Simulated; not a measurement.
Job for the program: FCI/6-31G on SiO, a point of a bond scan (R = 2.043 Å).

Input:
```yaml
crystal:
  periodic: [false, false, false]
  atoms:
    - {symbol: Si, position_ang: [-0.00000000, -0.00000000, -0.55023826]}
    - {symbol: O, position_ang: [0.00000000, 0.00000000, 1.49252129]}
basis:
  gaussian:
    orbitals: 6-31G
magnetization: {spin_polarized: false}
correlation: {method: fci, electrons: outside_noble_gas}
```

Task: What total energy does the run end on?

Result: -363.8484 hartree.

Task: How many basis functions does it have, and what does it roughly cost on one machine?

Result: 22 functions; very roughly 24 core-seconds.
